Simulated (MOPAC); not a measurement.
**CF3 (trifluoromethyl radical) at PM3**

Aim: the adiabatic ionisation energy of CF3 (trifluoromethyl radical) at PM3, from 2 runs. 

The results are computed with MOPAC 23.2.5.

7 further runs of the same task are left out: 7 set aside as unsound or not needed.

### Step 1. Starting point

CF3: 4 atoms, total charge 0, spin state doublet. As SMILES, `F[C](F)F`. All atoms were displaced at random from a relaxed shape. The run starts from this shape.

Bond lengths: F1–C2 1.310 Å, C2–F3 1.315 Å, C2–F4 1.315 Å. Angles: F1–C2–F3 111.0°, F1–C2–F4 111.6°, F3–C2–F4 112.6°.

### Step 2. A structure relaxation at PM3

File cf3.mop:

```
MULLIK GNORM=0.02 CHARGE=0 DOUBLET DISP CYCLES=300 PRECISE PM3 THREADS=1 AUX(PRECISION=6)


F -1.213786 1 0.016673 1 0.271680 1
C -0.028285 1 -0.057695 1 -0.281127 1
F 0.665696 1 -1.055338 1 0.222219 1
F 0.610684 1 1.089673 1 -0.211367 1
```

Run with:

```console
mopac cf3.mop
```

cf3.out:

```text
MOPAC v23.2.5
PM3 CALCULATION RESULTS
[...]
 *  GNORM      - EXIT WHEN GRADIENT NORM DROPS BELOW 0.020
[...]
           Empirical Formula: C F3  =     4 atoms
      MOLECULAR POINT GROUP   :   C1
[...]
 CYCLE:     1 TIME:   0.004 TIME LEFT:  2.00D  GRAD.:    26.217 HEAT: -132.8592
[...]
 CYCLE:    11 TIME:   0.000 TIME LEFT:  2.00D  GRAD.:     0.011 HEAT: -133.5604
[...]
     SCF FIELD WAS ACHIEVED
[...]
                              SUM =       -133.56043 KCAL/MOL = FINAL HEAT OF FORMATION
          TOTAL ENERGY            =      -1439.44109 EV
          ELECTRONIC ENERGY       =      -2931.72885 EV
          CORE-CORE REPULSION     =       1492.28777 EV
          COSMO AREA              =         77.79 SQUARE ANGSTROMS
          COSMO VOLUME            =         59.25 CUBIC ANGSTROMS
          GRADIENT NORM           =          0.01136          =       0.00568 PER ATOM
          IONIZATION POTENTIAL    =         11.256098 EV
          ALPHA SOMO LUMO (EV)    =        -11.256  1.206
          BETA  SOMO LUMO (EV)    =        -16.820 -0.960
          NO. OF ALPHA ELECTRONS  =         13
          NO. OF BETA  ELECTRONS  =         12
          MOLECULAR WEIGHT        =         69.0062         POINT GROUP:  C3v
[...]
                             CARTESIAN COORDINATES
   1    F       -1.238298807     0.017036453     0.262918311
   2    C       -0.025833904    -0.050850618    -0.238334360
   3    F        0.679049761    -1.064636789     0.210331161
   4    F        0.619894138     1.093166251    -0.224742630
           Empirical Formula: C F3  =     4 atoms
      MOLECULAR POINT GROUP   :   C3v
[...]
              NET ATOMIC CHARGES AND DIPOLE CONTRIBUTIONS
  ATOM NO.   TYPE          CHARGE      No. of ELECS.   s-Pop       p-Pop
    1          F          -0.080108        7.0801     1.74988     5.33023
    2          C           0.240319        3.7597     1.28766     2.47202
    3          F          -0.080102        7.0801     1.74987     5.33023
    4          F          -0.080109        7.0801     1.74987     5.33024
 DIPOLE           X         Y         Z       TOTAL
 POINT-CHG.    -0.053    -0.076    -0.371     0.382
 HYBRID         0.046     0.066     0.323     0.333
 SUM           -0.007    -0.010    -0.047     0.049
[...]
                    (S**2)  =    0.753432
[...]
 * JOB ENDED NORMALLY *
[...]
```

Wall time 0.06 s (1 thread of Arm Neoverse N1, shared host).

The path in brief:

```
step  energy from the first frame kept (eV)  largest force (eV/Å)
   0                                 0.0000                0.8104
   1                                -0.0195                0.9782
   2                                -0.0201                1.0349
   3                                -0.0277                0.4109
   4                                -0.0281                0.3835
   5                                -0.0300                0.2382
   6                                -0.0301                0.1617
   7                                -0.0304                0.0173
   8                                -0.0304                0.0129
   9                                -0.0304                0.0027
  10                                -0.0304                0.0003
```

After the run. Bond lengths: F1–C2 1.314 Å, C2–F3 1.314 Å, C2–F4 1.314 Å. Angles: F1–C2–F3 113.9°, F1–C2–F4 113.9°, F3–C2–F4 113.9°.

### Step 3. The singlet cation: a structure relaxation at PM3

File run.mop:

```
DISP CHARGE=1 GNORM=0.05 CYCLES=300 PM3 THREADS=1 AUX(PRECISION=6)
CF3 charge 1

F -1.238299 1 0.017036 1 0.262918 1
C -0.025834 1 -0.050851 1 -0.238334 1
F 0.679050 1 -1.064637 1 0.210331 1
F 0.619894 1 1.093166 1 -0.224743 1
```

Run with:

```console
mopac run.mop
```

run.out:

```text
MOPAC v23.2.5
PM3 CALCULATION RESULTS
[...]
 *  GNORM      - EXIT WHEN GRADIENT NORM DROPS BELOW 0.050
[...]
           Empirical Formula: C F3  =     4 atoms
      MOLECULAR POINT GROUP   :   C3v
[...]
 CYCLE:     1 TIME:   0.004 TIME LEFT:  2.00D  GRAD.:   180.141 HEAT:  121.5701
[...]
 CYCLE:    12 TIME:   0.000 TIME LEFT:  2.00D  GRAD.:     0.046 HEAT:  99.53234
[...]
     SCF FIELD WAS ACHIEVED
[...]
                              SUM =         99.53234 KCAL/MOL = FINAL HEAT OF FORMATION
          TOTAL ENERGY            =      -1429.33323 EV
          ELECTRONIC ENERGY       =      -2928.44216 EV
          CORE-CORE REPULSION     =       1499.10893 EV
          COSMO AREA              =         77.50 SQUARE ANGSTROMS
          COSMO VOLUME            =         58.44 CUBIC ANGSTROMS
          GRADIENT NORM           =          0.04591          =       0.02295 PER ATOM
          IONIZATION POTENTIAL    =         24.763486 EV
          HOMO LUMO ENERGIES (EV) =        -24.763 -9.440
          NO. OF FILLED LEVELS    =         12
          MOLECULAR WEIGHT        =         69.0062         POINT GROUP:  D3h
[...]
                             CARTESIAN COORDINATES
   1    F       -1.257410473     0.002698219     0.195562632
   2    C        0.010620632     0.001394280     0.015559222
   3    F        0.674381844    -1.086316020     0.144562105
   4    F        0.614687930     1.087641689    -0.293493569
           Empirical Formula: C F3  =     4 atoms
      MOLECULAR POINT GROUP   :   D3h
[...]
              NET ATOMIC CHARGES AND DIPOLE CONTRIBUTIONS
  ATOM NO.   TYPE          CHARGE      No. of ELECS.   s-Pop       p-Pop
    1          F           0.081701        6.9183     1.72568     5.19262
    2          C           0.754854        3.2451     1.15435     2.09080
    3          F           0.081712        6.9183     1.72568     5.19260
    4          F           0.081733        6.9183     1.72569     5.19258
 DIPOLE           X         Y         Z       TOTAL
 POINT-CHG.     0.000     0.000     0.000     0.000
 HYBRID         0.000     0.000     0.000     0.000
 SUM            0.000     0.000     0.000     0.001
[...]
 * JOB ENDED NORMALLY *
[...]
```

Wall time 0.04 s (1 thread of Arm Neoverse N1, shared host).

The path in brief:

```
step  energy from the first frame kept (eV)  largest force (eV/Å)
   0                                 0.0000                6.3999
   1                                -0.7147                3.7227
   2                                -0.8740                3.0663
   3                                -0.8877                2.7993
   4                                -0.9466                0.8151
   5                                -0.9542                0.4486
   6                                -0.9546                0.4102
   7                                -0.9556                0.1386
   8                                -0.9556                0.0616
   9                                -0.9556                0.0047
  10                                -0.9556                0.0021
  11                                -0.9556                0.0013
```

After the run. Bond lengths: F1–C2 1.281 Å, C2–F3 1.281 Å, C2–F4 1.281 Å. Angles: F1–C2–F3 120.0°, F1–C2–F4 120.0°, F3–C2–F4 120.0°.

### Step 4. Results

At PM3:

```
                                                               quantity            value
                                    run 1, PM3: total energy at the end     -52.89848 Eh
                                              run 1, PM3: dipole moment           0.05 D
                                 run 1, PM3: HOMO energy (over α and β)        -11.26 eV
                                 run 1, PM3: LUMO energy (over α and β)         -0.96 eV
                                          run 1, PM3: heat of formation  -133.6 kcal/mol
                                                       run 1, PM3: ⟨S²⟩            0.753
                                singlet cation: total energy at the end     -52.52703 Eh
                                            singlet cation: HOMO energy        -24.76 eV
                                            singlet cation: LUMO energy         -9.44 eV
                                          singlet cation: HOMO–LUMO gap         15.32 eV
                                      singlet cation: heat of formation    99.5 kcal/mol
adiabatic ionisation energy (to the singlet cation, no zero-point term)        10.108 eV
```

The adiabatic ionisation energy (to the singlet cation, no zero-point term) is 10.11 eV (233 kcal/mol). The optimisation (run 1, PM3) took 10 steps and changed the energy by -0.030 eV. The optimisation (singlet cation) took 11 steps and changed the energy by -0.956 eV.
